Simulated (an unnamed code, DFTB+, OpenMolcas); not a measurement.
# Loss of C2H6: C5H10 → C3H4 + C2H6

Species: C5H10 `C=CCCC`, singlet; C3H4 (propyne) `C#CC`, singlet; C2H6 (ethane) `CC`, singlet. 

Shapes, held fixed at every level: PBE0-D4/def2-TZVP. Flexible molecules stand in one conformer, not always the lowest. Programs: unnamed code, DFTB+ 25.1, OpenMolcas 26.06. Electronic energies: no zero-point or thermal term.

```json
{"level": "DFTB2-D4", "kind": "semi-empirical", "ΔE (kJ/mol)": "+129.3", "less CCSD(T)/CBS estimate": "-7.4"}
{"level": "PBE-D4/def2-TZVPP", "kind": "GGA", "ΔE (kJ/mol)": "+144.8", "less CCSD(T)/CBS estimate": "+8.1"}
{"level": "B3LYP/6-31G* (Cartesian functions)", "kind": "global hybrid", "ΔE (kJ/mol)": "+133.2", "less CCSD(T)/CBS estimate": "-3.5"}
{"level": "B3LYP-D4/def2-TZVPP", "kind": "global hybrid", "ΔE (kJ/mol)": "+132.7", "less CCSD(T)/CBS estimate": "-4.0"}
{"level": "wB97M-V/def2-TZVPP", "kind": "range-separated hybrid", "ΔE (kJ/mol)": "+139.4", "less CCSD(T)/CBS estimate": "+2.7"}
{"level": "wB97X-V/def2-TZVPP", "kind": "range-separated hybrid", "ΔE (kJ/mol)": "+147.4", "less CCSD(T)/CBS estimate": "+10.7"}
{"level": "CCSD(T)/def2-TZVPP", "kind": "coupled cluster or CI", "ΔE (kJ/mol)": "+136.2", "less CCSD(T)/CBS estimate": "-0.5"}
{"level": "CCSD(T)/CBS estimate", "kind": "coupled cluster or CI", "ΔE (kJ/mol)": "+136.7", "less CCSD(T)/CBS estimate": "0.0"}
```

The highest level, CCSD(T)/CBS estimate, gives ΔE = +136.7 kJ/mol; the levels span +129.3 to +147.4. The column of differences is taken from that level and isn't an error. No measured value is set beside it here. The CBS estimate extrapolates MP2 from def2-TZVPP and def2-QZVPP and adds CCSD(T) − MP2 in the triple-zeta set, cores frozen.

Cost: PBE0-D4/def2-TZVP vibrational analysis in the unnamed code (2 runs, 7 to 8 atoms), 20 to 21 s each on 2 to 4 threads. Some hosts were shared, and the unnamed code was a development build.
